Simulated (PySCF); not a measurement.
## Does the structure fit the spectrum?

A compound C4H8O2 gives the data below (simulated from a calculation) and was assigned the structure `CCCC(=O)O`.

13C{1H} NMR (computed): δ 184.7 (C), 37.1 (CH), 21.7 (CH3, 2C).

1H NMR (400 MHz, computed): δ 5.85 (br s, 1H), 2.61 (sept, 1H), 1.18 (d, 6H).

- σ from GIAO-B97-2/pcSseg-2
- structure optimised with PBE0-D3(BJ)/def2-TZVP
- run in PySCF
- fast rotation and ring inversion assumed for equivalent nuclei, no solvent model, single conformer, non-relativistic Hamiltonian

Chemical shifts δ = σref − σ; TMS for 1H (σref 31.64) and 13C (σref 185.38), all at this level.

**Question.** Compare with the shifts computed for the proposed structure, pairing carbons in order of shift.

**Answer.** Atoms are numbered as in `[CH3:1][CH2:2][CH2:3][C:4](=[O:5])[OH:6]`. Each H is labelled by its parent atom.

| atom | computed for proposal | given list | difference |
| --- | --- | --- | --- |
| C4 | 180.7 | 184.7 | -4.0 |
| C3 | 37.5 | 37.1 | +0.4 |
| C2 | 22.0 | 21.7 | +0.3 |
| C1 | 16.2 | 21.7 | -5.5 |

The rms difference is 3.4 ppm and the largest -5.5 ppm at C1 (methyl carbon). The proposal also would give 4 carbon signals, not 3. The carbon types in order of shift don't match either: C, CH2, CH2, CH3 for the proposal against C, CH, CH3, CH3 in the data. The proposal doesn't fit.

**Question.** Which isomer fits?

**Answer.** isobutyric acid.

1. Carbon types of the structure: 1 × C, 1 × CH, 2 × CH3, leaving 1 H on heteroatoms.
2. δC 184.7: carboxylic acid carbon; lone-pair donation from the attached heteroatom keeps it upfield of a ketone carbonyl.
3. δC 37.1: sp3 CH α to a carbonyl; α to the electron-withdrawing carbonyl group.
4. δC 21.7: methyl carbon; a saturated carbon with 1 carbon neighbour and no heteroatom attached.
5. δH 2.61: hydrogen on an sp3 CH α to a carbonyl; α to C=O.

Other isomers checked: CCC(=O)OC (rms 11.2 ppm); C1COCCO1 (rms 68.9 ppm).

The data come from this structure; uniqueness wasn't tested.

Exchangeable OH/NH protons stand at their gas-phase positions; hydrogen bonding in a real sample shifts them, mostly to higher δ. Shifts are as computed. Against solution values, carbons near 30 ppm lie about +3 ppm off and those near 130 ppm about +7 ppm. Of 1211 compounds with measured shifts, 218 miss one by over three times the rms of a fit or turn the order of signals round; such compounds aren't used in these exercises. Hydrogen bonding in solution deshields acid and N–H amide carbonyl carbons by as much as 10 ppm beyond these values. Multiplicities follow the n + 1 count of equivalent neighbours, as no J values were calculated; m marks all less simple cases, F and P coupling included.

Cost: 4 timed runs behind this (B97-2/pcSseg-2 NMR shielding; inputs of 14 atoms) took 15 to 47 s of wall time each, on 2 threads of various AMD EPYC and Intel Xeon processors. The hosts were shared with other jobs.
